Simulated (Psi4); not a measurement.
**C2H3Cl2F (SMILES CC(F)(Cl)Cl) at MP3/6-31G(d) (spherical functions)**

Aim: the vertical ionisation energy of C2H3Cl2F at MP3/6-31G* (spherical functions), from 2 runs. 

The results are computed with Psi4 1.11.

3 further runs of the same task are left out: 1 that didn't finish, 2 set aside as unsound or not needed.

**1. Starting point**

C2H3Cl2F: 8 atoms, total charge 0, spin state singlet. As SMILES, `CC(F)(Cl)Cl`. Geometry: relaxed at PBE0-D4/def2-TZVP.

Bond lengths: C1–C2 1.502 Å, C2–F3 1.348 Å, C2–Cl4 1.776 Å, C2–Cl5 1.776 Å, C1–H6 1.091 Å, C1–H7 1.091 Å, C1–H8 1.088 Å. Some angles: C1–C2–F3 110.1°, C1–C2–Cl4 111.1°, C1–C2–Cl5 111.1°, F3–C2–Cl4 107.6°, F3–C2–Cl5 107.6°, Cl4–C2–Cl5 109.3°, C2–C1–H6 108.9°, C2–C1–H7 108.9°, C2–C1–H8 110.1°, H6–C1–H7 109.8°.

**2. The energy at MP3/6-31G(d) (spherical functions)**

File input.inp:

```
memory 1600 MB

molecule {
  C     -0.133500    -0.505900     0.646300
  C      0.199400     0.391300    -0.511300
  F      1.523600     0.643200    -0.537400
  Cl    -0.232400    -0.372700    -2.055900
  Cl    -0.641100     1.950200    -0.373000
  H      0.163400    -0.011800     1.572000
  H      0.414900    -1.442000     0.535900
  H     -1.202100    -0.709300     0.667600
  symmetry c1
}

set globals {
  basis           6-31G*
  reference       rhf
  puream          true
  e_convergence   1e-09
  d_convergence   1e-08
  scf_type        pk
  num_frozen_docc 13
  mp_type         conv
}

energy("mp3")
```

Run with:

```console
$ psi4 -n 1 input.inp input.out
```

input.out:

```text
[...]
  Running in c1 symmetry.
[...]
  Nuclear repulsion =  300.005224811808034
[...]
  Multiplicity = 1
[...]
  Nalpha       = 29
  Nbeta        = 29
[...]
    Number of basis functions: 84
[...]
   @RHF iter   1: -1095.74649799849317   -2.63958e-01   5.62627e-03 DIIS/ADIIS
[...]
   @RHF iter  12: -1095.86793758208751   -1.59162e-12   3.25885e-09 DIIS
[...]
    Orbital Energies [Eh]
    ---------------------
    Doubly Occupied:
       1A   -104.835331     2A   -104.835315     3A    -26.333167
       4A    -11.459302     5A    -11.258402     6A    -10.576026
       7A    -10.576007     8A     -8.044489     9A     -8.044480
      10A     -8.040908    11A     -8.040902    12A     -8.040867
      13A     -8.040862    14A     -1.659590    15A     -1.206977
      16A     -1.111202    17A     -1.032432    18A     -0.860426
      19A     -0.736588    20A     -0.735218    21A     -0.715838
      22A     -0.621086    23A     -0.590776    24A     -0.579472
      25A     -0.536316    26A     -0.495327    27A     -0.471287
      28A     -0.471019    29A     -0.451083
[...]
  @RHF Final Energy: -1095.86793758208751
   => Energetics <=
    Nuclear Repulsion Energy =            300.0052248118080342
    One-Electron Energy =               -2110.9449373208021825
    Two-Electron Energy =                 715.0717749269065280
    Total Energy =                      -1095.8679375820875066
[...]
 Multipole Moments:
 ------------------------------------------------------------------------------------
     Multipole            Electronic (a.u.)      Nuclear  (a.u.)        Total (a.u.)
 ------------------------------------------------------------------------------------
 L = 1.  Multiply by 2.5417464519 to convert [e a0] to [Debye]
 Dipole X            :          0.9818513           -1.2219839           -0.2401326
 Dipole Y            :          3.5739147           -4.0997213           -0.5258067
 Dipole Z            :         -4.6946905            5.3622794            0.6675888
 Magnitude           :                                                    0.8830692
[...]
	SCS-MP2 Total Energy (a.u.)        : -1096.53620680370409
	SOS-MP2 Total Energy (a.u.)        : -1096.52568393568572
[...]
	SOS-PI-MP2 Total Energy (a.u.)     : -1096.57627980903953
[...]
	MP2 Total Energy (a.u.)            : -1096.55725253974015
[...]
	SCS-MP3 Total Energy (a.u.)        : -1096.54452668172144
[...]
	MP3 Total Energy (a.u.)            : -1096.59053205180953
[...]
```

Wall time 12 s (1 thread of Intel Xeon Platinum 8488C (Sapphire Rapids), shared host); peak memory 0.47 GiB.

**3. The doublet cation at the same level**

File job.py:

```python
import psi4

psi4.set_memory(1600000000)
psi4.set_num_threads(1)
psi4.set_output_file('output.dat', False)

mol = psi4.geometry("""
1 2
C     -0.25227844    -0.95601245     1.22132999
C      0.37681139     0.73944983    -0.96621697
F      2.87918672     1.21547184    -1.01553882
Cl    -0.43917235    -0.70430093    -3.88508794
Cl    -1.21150342     3.68534389    -0.70486784
H      0.30878125    -0.02229877     2.97064947
H      0.78404737    -2.72498507     1.01270423
H     -2.27163977    -1.34038274     1.26158116
units bohr
symmetry c1
no_reorient
no_com
""")

psi4.set_options({
    'reference': 'uhf',
    'puream': True,
    'e_convergence': 1e-09,
    'd_convergence': 1e-08,
    'scf_type': 'pk',
    'num_frozen_docc': 13,
    'maxiter': 100,
    'mp_type': 'conv',
})

result, w = psi4.energy("mp3/6-31G*", molecule=mol, return_wfn=True)
print(f'total energy {result:.8f} hartree = {result * 27.211386:.5f} eV')
for k, v in sorted(psi4.core.scalar_variables().items()):
    print(f'{k:45s} {v:18.10f}')
```

Run with:

```console
$ python job.py
```

output.dat:

```text
[...]
  Running in c1 symmetry.
[...]
  Nuclear repulsion =  300.005224920143007
[...]
  Multiplicity = 2
[...]
  Nalpha       = 29
  Nbeta        = 28
[...]
    Number of basis functions: 84
[...]
   @UHF iter   1: -1095.29860459700581    1.83936e-01   6.31684e-03 DIIS/ADIIS
[...]
   @UHF iter  25: -1095.45686658942464   -2.50111e-12   7.42980e-09 DIIS
[...]
   @S^2 Observed:                7.866634475E-01
[...]
    Orbital Energies [Eh]
    ---------------------
    Alpha Occupied:
       1A   -105.146504     2A   -105.146479     3A    -26.546596
       4A    -11.696021     5A    -11.444541     6A    -10.883369
       7A    -10.883343     8A     -8.361977     9A     -8.361955
      10A     -8.347349    11A     -8.347329    12A     -8.344713
      13A     -8.344693    14A     -1.870499    15A     -1.488333
      16A     -1.412683    17A     -1.249713    18A     -1.082019
      19A     -0.965658    20A     -0.962880    21A     -0.930337
      22A     -0.842120    23A     -0.835398    24A     -0.784932
      25A     -0.783055    26A     -0.762131    27A     -0.760437
      28A     -0.739182    29A     -0.729356
    Alpha Virtual:
[...]
  @UHF Final Energy: -1095.45686658942464
   => Energetics <=
    Nuclear Repulsion Energy =            300.0052249201430072
    One-Electron Energy =               -2096.0539471633182984
    Two-Electron Energy =                 700.5918556537504855
    Total Energy =                      -1095.4568665894248625
  UHF NO Occupations:
  HONO-2 :   27  A 1.9987931
  HONO-1 :   28  A 1.9839895
[...]
 Multipole Moments:
 ------------------------------------------------------------------------------------
     Multipole            Electronic (a.u.)      Nuclear  (a.u.)        Total (a.u.)
 ------------------------------------------------------------------------------------
 L = 1.  Multiply by 2.5417464519 to convert [e a0] to [Debye]
 Dipole X            :          1.7877334           -2.5804211           -0.7926877
 Dipole Y            :        -55.5555129           56.2299346            0.6744217
 Dipole Z            :         79.2332319          -80.3934847           -1.1602527
 Magnitude           :                                                    1.5586484
[...]
	SCS-MP2 Total Energy (a.u.)        : -1096.12139553052998
	SOS-MP2 Total Energy (a.u.)        : -1096.11018195678298
[...]
	SOS-PI-MP2 Total Energy (a.u.)     : -1096.16043698504154
[...]
	MP2 Total Energy (a.u.)            : -1096.14382267802375
[...]
	SCS-MP3 Total Energy (a.u.)        : -1096.12982198097939
[...]
	MP3 Total Energy (a.u.)            : -1096.17752847982138
[...]
```

It took 16 s on 1 thread of Intel Xeon Platinum 8488C (Sapphire Rapids), shared host; peak memory 0.48 GiB.

**4. Results**

At MP3/6-31G* (spherical functions), 13 core orbitals frozen:

| quantity | value |
| --- | --- |
| singlet C2H3Cl2F: total energy | -1096.59053 Eh |
| singlet C2H3Cl2F: HOMO energy (Hartree–Fock orbitals) | -12.27 eV |
| singlet C2H3Cl2F: LUMO energy (Hartree–Fock orbitals) | 4.10 eV |
| singlet C2H3Cl2F: HOMO–LUMO gap (Hartree–Fock orbitals) | 16.37 eV |
| singlet C2H3Cl2F: correlation energy (13 core orbitals frozen) | -722.6 mEh |
| doublet cation: total energy | -1096.17753 Eh |
| doublet cation: HOMO energy (Hartree–Fock orbitals) (highest over α and β) | -17.72 eV |
| doublet cation: LUMO energy (Hartree–Fock orbitals) (lowest over α and β) | -10.10 eV |
| doublet cation: correlation energy (13 core orbitals frozen) | -720.7 mEh |
| doublet cation: ⟨S²⟩ of the reference determinant | 0.787 |
| vertical ionisation energy (to the doublet cation) | 11.238 eV |

What this shows: Removing an electron at fixed nuclei costs 11.24 eV (1084 kJ/mol).
